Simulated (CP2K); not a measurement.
# C5H6 (2-methyl-1-buten-3-yne) at Pade/SZV-MOLOPT-SR-GTH (core potential)

What is the vertical ionisation energy of C5H6 (2-methyl-1-buten-3-yne) at Pade/SZV-MOLOPT-SR-GTH (core potential)? 

Program for the calculation: CP2K 2026.2.

## Step 1: The molecule

The species is C5H6 (11 atoms), meant as a singlet with charge 0. As SMILES, `C#CC(=C)C`. Geometry: relaxed at PBE0-D4/def2-TZVP.

Bond lengths: C1–C2 1.203 Å, C2–C3 1.426 Å, C3–C4 1.335 Å, C3–C5 1.500 Å, C1–H6 1.064 Å, C4–H7 1.084 Å, C4–H8 1.082 Å, C5–H9 1.093 Å, C5–H10 1.093 Å, C5–H11 1.090 Å. Some angles: C1–C2–C3 177.6°, C2–C3–C4 120.8°, C2–C3–C5 116.1°, C4–C3–C5 123.1°, C2–C1–H6 179.2°, C3–C4–H7 120.7°, C3–C4–H8 121.4°, C3–C5–H9 110.6°, C3–C5–H10 110.6°, C3–C5–H11 110.8°.

## Step 2: The energy at Pade/SZV-MOLOPT-SR-GTH (core potential)

Input file calc.inp:

```
&GLOBAL
  PROJECT calc
  RUN_TYPE ENERGY
  PRINT_LEVEL MEDIUM
&END GLOBAL

&FORCE_EVAL
  METHOD Quickstep
  &DFT
    BASIS_SET_FILE_NAME BASIS_MOLOPT
    POTENTIAL_FILE_NAME GTH_POTENTIALS
    &QS
      METHOD GPW
      EPS_DEFAULT 1.0E-10
    &END QS
    &MGRID
      CUTOFF 400
      REL_CUTOFF 50
      NGRIDS 4
    &END MGRID
    &POISSON
      PERIODIC NONE
      POISSON_SOLVER MULTIPOLE
    &END POISSON
    &SCF
      SCF_GUESS ATOMIC
      EPS_SCF 1.0E-06
      MAX_SCF 100
      ADDED_MOS 3
      &DIAGONALIZATION
        ALGORITHM STANDARD
      &END DIAGONALIZATION
      &MIXING
        METHOD DIRECT_P_MIXING
        ALPHA 0.4
      &END MIXING
    &END SCF
    &XC
      &XC_FUNCTIONAL PADE
      &END XC_FUNCTIONAL
    &END XC
    &PRINT
      &MOMENTS
        PERIODIC F
        REFERENCE COM
        MAX_MOMENT 1
      &END MOMENTS
      &MO ON
        ENERGIES T
        OCCUPATION_NUMBERS T
        NDIGITS 6
        &EACH
          QS_SCF 0
        &END EACH
        ADD_LAST NUMERIC
      &END MO
      &HIRSHFELD OFF
      &END HIRSHFELD
    &END PRINT
  &END DFT
  &SUBSYS
    &CELL
      ABC 10.7 11.7 9.5
      PERIODIC NONE
    &END CELL
    &COORD
      UNIT bohr
      C     -2.5418706     3.3365004     1.9343237
      C     -1.4866475     1.5798110     0.9503433
      C     -0.1379500    -0.4495658    -0.1993661
      C     -1.3575792    -2.4745964    -1.0788446
      C      2.6767971    -0.1515560    -0.3456309
      H     -3.5014735     4.8768162     2.8007631
      H     -0.3305131    -4.0162349    -1.9524650
      H     -3.3926253    -2.6339003    -0.9459969
      H      3.4820094     0.0759670     1.5429614
      H      3.1722832     1.5401268    -1.4218299
      H      3.5415357    -1.7910824    -1.2455185
    &END COORD
    &TOPOLOGY
      &CENTER_COORDINATES
      &END CENTER_COORDINATES
    &END TOPOLOGY
    &KIND C
      BASIS_SET SZV-MOLOPT-SR-GTH-q4
      POTENTIAL GTH-PADE-q4
    &END KIND
    &KIND H
      BASIS_SET SZV-MOLOPT-SR-GTH-q1
      POTENTIAL GTH-PADE-q1
    &END KIND
  &END SUBSYS
&END FORCE_EVAL
```

Run with:

```
$ OMP_NUM_THREADS=1 cp2k.psmp calc.inp > calc.out
```

Log:

```text
CP2K| version string:                                       CP2K version 2026.2
[...]
 GLOBAL| Method name                                                        CP2K
[...]
 GLOBAL| Run type                                                         ENERGY
[...]
 DFT| Spin restricted Kohn-Sham (RKS) calculation                            RKS
 DFT| Multiplicity                                                             1
[...]
 DFT| Charge                                                                   0
[...]
 FUNCTIONAL| PADE:
 QS| Method:                                                                 GPW
[...]
 QS| Density cutoff [a.u.]:                                                200.0
[...]
 QS| Relative density cutoff [a.u.]:                                        25.0
[...]
                             - Atoms:                                         11
[...]
                             - Spherical basis functions:                     26
[...]
 Number of electrons:                                                         26
[...]
     1 P_Mix/Diag. 0.40E+00    0.4     1.40871630       -30.0490244037 -3.00E+01
[...]
    14 DIIS/Diag.  0.64E-06    0.5     0.00000066       -31.7658624039 -1.97E-12
  *** SCF run converged in    14 steps ***
[...]
  Overlap energy of the core charge distribution:               0.00003514455597
  Self energy of the core charge distribution:                -73.15783623999683
  Core Hamiltonian energy:                                     23.91391172812721
  Hartree energy:                                              28.11515865781287
  Exchange-correlation energy:                                -10.63713169435523
  Total energy:                                               -31.76586240385600
[...]
                     Mulliken Population Analysis
 #  Atom  Element  Kind  Atomic population                           Net charge
       1     C        1          4.152833                             -0.152833
       2     C        1          4.035870                             -0.035870
       3     C        1          4.026471                             -0.026471
       4     C        1          4.221048                             -0.221048
       5     C        1          4.351269                             -0.351269
       6     H        2          0.862129                              0.137871
       7     H        2          0.879471                              0.120529
       8     H        2          0.873263                              0.126737
       9     H        2          0.863048                              0.136952
      10     H        2          0.863016                              0.136984
      11     H        2          0.871582                              0.128418
 # Total charge                             26.000000                  0.000000
[...]
  Dipole moment [Debye]
    X=  0.5387518E+00 Y= -0.2319520E+00 Z= -0.1723152E+00  Total=      0.6113491
 ENERGY| Total FORCE_EVAL ( QS ) energy [hartree]            -31.765862403856005
[...]
```

It took 8.1 s on 1 thread of Arm Neoverse V2, shared host; peak memory 0.84 GiB.

## Step 3: The doublet cation at the same level

Input file qs.inp:

```
&GLOBAL
  PROJECT qs
  RUN_TYPE ENERGY
  PRINT_LEVEL MEDIUM
&END GLOBAL
&FORCE_EVAL
  METHOD QUICKSTEP
  &DFT
    BASIS_SET_FILE_NAME BASIS_MOLOPT
    POTENTIAL_FILE_NAME GTH_POTENTIALS
    CHARGE 1
    MULTIPLICITY 2
    UKS T
    &QS
      METHOD GPW
      EPS_DEFAULT 1.0E-10
    &END QS
    &MGRID
      CUTOFF 400
      REL_CUTOFF 50
      NGRIDS 4
    &END MGRID
    # isolated system
    &POISSON
      PERIODIC NONE
      POISSON_SOLVER MULTIPOLE
    &END POISSON
    &SCF
      SCF_GUESS ATOMIC
      EPS_SCF 1.0E-06
      MAX_SCF 50
      &OT ON
        MINIMIZER DIIS
        PRECONDITIONER FULL_ALL
      &END OT
      &OUTER_SCF
        EPS_SCF 1.0E-06
        MAX_SCF 8
      &END OUTER_SCF
    &END SCF
    &XC
      &XC_FUNCTIONAL PADE
      &END XC_FUNCTIONAL
    &END XC
    &PRINT
      &MOMENTS
        PERIODIC F
        REFERENCE COM
        MAX_MOMENT 1
      &END MOMENTS
      &MO_CUBES
        NLUMO 1
        NHOMO -1
        WRITE_CUBE F
      &END MO_CUBES
      &HIRSHFELD OFF
      &END HIRSHFELD
    &END PRINT
  &END DFT
  # structure
  &SUBSYS
    &CELL
      ABC [angstrom] 10.7 11.7 9.5
      PERIODIC NONE
    &END CELL
    &COORD
      UNIT bohr
      C     -2.5418706     3.3365004     1.9343237
      C     -1.4866475     1.5798110     0.9503433
      C     -0.1379500    -0.4495658    -0.1993661
      C     -1.3575792    -2.4745964    -1.0788446
      C      2.6767971    -0.1515560    -0.3456309
      H     -3.5014735     4.8768162     2.8007631
      H     -0.3305131    -4.0162349    -1.9524650
      H     -3.3926253    -2.6339003    -0.9459969
      H      3.4820094     0.0759670     1.5429614
      H      3.1722832     1.5401268    -1.4218299
      H      3.5415357    -1.7910824    -1.2455185
    &END COORD
    &TOPOLOGY
      &CENTER_COORDINATES
      &END CENTER_COORDINATES
    &END TOPOLOGY
    &KIND C
      BASIS_SET SZV-MOLOPT-SR-GTH-q4
      POTENTIAL GTH-PADE-q4
    &END KIND
    &KIND H
      BASIS_SET SZV-MOLOPT-SR-GTH-q1
      POTENTIAL GTH-PADE-q1
    &END KIND
  &END SUBSYS
&END FORCE_EVAL
```

Run with:

```
$ OMP_NUM_THREADS=1 cp2k.psmp -i qs.inp > qs.out 2>&1
```

Log (excerpt; [...] marks lines left out):

```text
CP2K| version string:                                       CP2K version 2026.2
[...]
 GLOBAL| Method name                                                        CP2K
[...]
 GLOBAL| Run type                                                         ENERGY
[...]
 DFT| Spin unrestricted (spin-polarized) Kohn-Sham calculation               UKS
 DFT| Multiplicity                                                             2
[...]
 DFT| Charge                                                                   1
[...]
 FUNCTIONAL| PADE:
 QS| Method:                                                                 GPW
[...]
 QS| Density cutoff [a.u.]:                                                200.0
[...]
 QS| Relative density cutoff [a.u.]:                                        25.0
[...]
                             - Atoms:                                         11
[...]
                             - Spherical basis functions:                     26
[...]
 Number of electrons:                                                         13
[...]
     1 OT DIIS     0.15E+00    0.7     0.17942315       -28.8407480967 -2.88E+01
[...]
     6 OT DIIS     0.15E+00    1.0     0.00000095       -31.4372986017 -4.88E-09
  *** SCF run converged in     6 steps ***
[...]
  Overlap energy of the core charge distribution:               0.00003514455597
  Self energy of the core charge distribution:                -73.15783623999683
  Core Hamiltonian energy:                                     22.96727521217157
  Hartree energy:                                              28.92565400028764
  Exchange-correlation energy:                                -10.17242671871641
  Total energy:                                               -31.43729860169805
[...]
                     Mulliken Population Analysis
 #  Atom  Element  Kind  Atomic population (alpha,beta) Net charge  Spin moment
       1     C        1         2.130603     1.825441     0.043956     0.305161
       2     C        1         1.997301     1.940088     0.062611     0.057213
       3     C        1         2.024385     1.901506     0.074109     0.122879
       4     C        1         2.276459     1.783504    -0.059963     0.492956
[...]
  Dipole moment [Debye]
    X= -0.4909499E+00 Y= -0.3980946E+00 Z= -0.1472741E+00  Total=      0.6489998
[...]
 HOMO - LUMO gap [eV] :    0.984049
 ENERGY| Total FORCE_EVAL ( QS ) energy [hartree]            -31.437298601698046
[...]
```

It took 57 s on 1 thread of Arm Neoverse V2, shared host; peak memory 0.93 GiB.

## Step 4: What came out

At Pade/SZV-MOLOPT-SR-GTH (core potential):

```
                                          quantity         value
                        singlet C5H6: total energy  -31.76586 Eh
                       singlet C5H6: dipole moment        0.61 D
                         singlet C5H6: HOMO energy      -5.27 eV
                         singlet C5H6: LUMO energy      -0.03 eV
                       singlet C5H6: HOMO–LUMO gap       5.24 eV
                      doublet cation: total energy  -31.43730 Eh
doublet cation: HOMO energy (highest over α and β)     -13.38 eV
 doublet cation: LUMO energy (lowest over α and β)     -12.54 eV
                              doublet cation: ⟨S²⟩         0.753
vertical ionisation energy (to the doublet cation)      8.941 eV
```

The vertical ionisation energy comes to 8.94 eV (206 kcal/mol). The negative HOMO energy of the first species, 5.27 eV, lies 3.68 eV below that difference. In a minimal basis such a difference can be off by several eV, whatever the method.
